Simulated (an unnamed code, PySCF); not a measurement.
System: CClF (charge 0, singlet). 
Coordinates optimised at B3LYP-D3(BJ)/def2-TZVP (unnamed code):
SMILES: [C](F)Cl
```xyz
3

F     -1.4677    -0.2909     0.0321
C     -0.5979     0.6705    -0.0192
Cl     0.9880    -0.0826    -0.0102
```
Unstable Hartree-Fock reference: F[C]Cl.

Quantity: enthalpy of formation at 298 K (from the atomisation energy, B3LYP-D3(BJ)/def2-TZVP harmonic zero-point and thermal terms from PySCF, and the atoms' enthalpies of formation in the G2/97 table; no spin-orbit terms, and no core term in the frozen-core levels), in kJ/mol. Correlated levels leave the core frozen unless marked. Open shells are spin-unrestricted. Spin-orbit coupling is left out. No relativistic terms. The coupled-cluster limit lacks core correlation, which all-electron functionals hold. Basis-set limits of correlation are two-point, X^-3; Hartree-Fock from the larger set. The bracket is a focal-point correction in the basis named.

| level | program | enthalpy of formation at 298 K (kJ/mol) | minus last row |
|---|---|---|---|
| HF/aug-cc-pV(T+d)Z | unnamed code | 412.6 | 385.6 |
| SVWN5/def2-TZVPD | unnamed code | -220.9 | -247.9 |
| BLYP-D4/def2-TZVPD | unnamed code + dftd4 | -1.3 | -28.3 |
| TPSS-D4/def2-TZVPD | PySCF + dftd4 | 1.3 | -25.7 |
| M06-L/def2-TZVPD | PySCF | 2.4 | -24.6 |
| r2SCAN-D3(BJ)/def2-TZVPD | unnamed code + dftd3 | 11.9 | -15.1 |
| B3LYP-D4/def2-TZVPD | unnamed code + dftd4 | 35.0 | 8.0 |
| PBE0/def2-QZVPP | unnamed code | 17.7 | -9.3 |
| BHLYP-D4/def2-TZVPD | unnamed code + dftd4 | 119.1 | 92.1 |
| BHLYP/def2-TZVPD | unnamed code | 123.6 | 96.6 |
| M06-2X/def2-TZVPD | PySCF | 24.6 | -2.4 |
| RPA@PBE/cc-pV(T+d)Z | unnamed code | 147.4 | 120.4 |
| MP2/STO-3G | unnamed code | 236.7 | 209.7 |
| MP2/cc-pwCVTZ | unnamed code | 20.6 | -6.4 |
| MP2/CBS(aug-cc-pV(T+d)Z,aug-cc-pV(Q+d)Z) | unnamed code | -18.7 | -45.7 |
| SCS-MP2/aug-cc-pV(Q+d)Z | unnamed code | 25.5 | -1.5 |
| CCSD/aug-cc-pV(Q+d)Z | unnamed code | 80.5 | 53.5 |
| CCSD/CBS(aug-cc-pV(T+d)Z,aug-cc-pV(Q+d)Z) | unnamed code | 69.8 | 42.8 |
| CCSD(T)/6-31G* | unnamed code | 110.6 | 83.6 |
| RI-MP2/CBS(cc-pV(T+d)Z,cc-pV(Q+d)Z)+[CCSD(T)-MP2]/cc-pV(D+d)Z | unnamed code | 21.5 | -5.5 |
| CCSD(T)/CBS(aug-cc-pV(T+d)Z,aug-cc-pV(Q+d)Z) | unnamed code | 27.0 | 0.0 |
